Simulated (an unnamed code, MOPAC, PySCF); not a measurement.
Quantity: vertical ionisation energy (energy after one electron is removed minus that of the parent at the parent's geometry), in eV, for 12 gas-phase cases. Each level is set beside frozen-core CCSD(T)/cc-pVTZ (unnamed code) at the same geometry; that level has limits of its own, so these are differences and not errors against nature. The cases were drawn at random from main-group species without core potentials whose T1 diagnostic is under 0.02 (0.04 for open shells) and whose DFT solution showed no instability where it was tested. HF, MP2 and DFT values come from PySCF or the unnamed code, semi-empirical ones (differences of heats of formation) from MOPAC.

| case | reference level | PBE-D3(BJ)/def2-TZVP |
|---|---|---|
| `C=CCC` (C–C–C–C torsion 120°) | 9.86 | 9.58 |
| `[SiH2]=C[SiH]=[SiH2]` (Si–C–Si–Si torsion 48°) | 7.27 | 7.18 |
| `CO` | 10.94 | 10.63 |
| `OB1B=C1` | 10.23 | 9.95 |
| `O` | 12.48 | 12.69 |
| `B=NC#N` | 11.33 | 11.13 |
| `C[Si]1=[SiH][SiH2]1` | 7.75 | 7.60 |
| `C=C(C)C` | 9.48 | 9.20 |
| `C=CC` | 9.97 | 9.75 |
| `BNC#C` | 9.69 | 9.54 |
| `O` | 12.44 | 12.65 |
| `CC#N` | 12.43 | 12.08 |

| level | cases | mean signed difference | mean absolute difference | largest |
|---|---|---|---|---|
| B3LYP-D3(BJ)/def2-TZVP | 4 | -0.217 | 0.217 | -0.237 |
| PBE-D3(BJ)/def2-TZVP | 12 | -0.159 | 0.228 | -0.349 |
| frozen-core MP2/cc-pVTZ | 12 | +0.171 | 0.190 | +0.44 |
| B3LYP/6-31G* | 11 | -0.276 | 0.276 | -0.398 |
| PBE/6-31G* | 11 | -0.333 | 0.333 | -0.54 |
| SVWN5/6-31G* | 10 | -0.095 | 0.186 | -0.409 |
| minus the HOMO energy of AM1 | 11 | +0.098 | 0.306 | -0.84 |
| minus the HOMO energy of B3LYP-D3(BJ)/def2-TZVP | 4 | -2.86 | 2.86 | -3.24 |
| minus the HOMO energy of B3LYP/6-31G* | 11 | -3.28 | 3.28 | -4.57 |
| minus the HOMO energy of HF/3-21G | 11 | +0.087 | 0.301 | +0.84 |
| minus the HOMO energy of HF/6-31G* | 11 | +0.129 | 0.47 | +1.13 |
| minus the HOMO energy of HF/STO-3G | 11 | -2.21 | 2.21 | -4.54 |
| minus the HOMO energy of PBE-D3(BJ)/def2-TZVP | 12 | -3.93 | 3.93 | -5.50 |
| minus the HOMO energy of PM3 | 11 | +0.181 | 0.245 | +0.57 |
| minus the HOMO energy of PM6 | 11 | -0.300 | 0.47 | -0.91 |
| minus the HOMO energy of PM7 | 11 | +0.082 | 0.47 | +1.02 |
| minus the HOMO energy of SVWN5/6-31G* | 11 | -4.25 | 4.25 | -6.22 |
| HF/6-31G* | 11 | -1.49 | 1.49 | -1.65 |
| HF/cc-pVTZ | 12 | -1.45 | 1.45 | -1.61 |

PBE-D3(BJ)/def2-TZVP lies farthest off for `CC#N` (-0.349 eV); `CO` (-0.311 eV); `C=CCC` (C–C–C–C torsion 120°) (-0.285 eV). It lies closest for `[SiH2]=C[SiH]=[SiH2]` (Si–C–Si–Si torsion 48°) (-0.089 eV); `C[Si]1=[SiH][SiH2]1` (-0.151 eV); `BNC#C` (-0.157 eV).
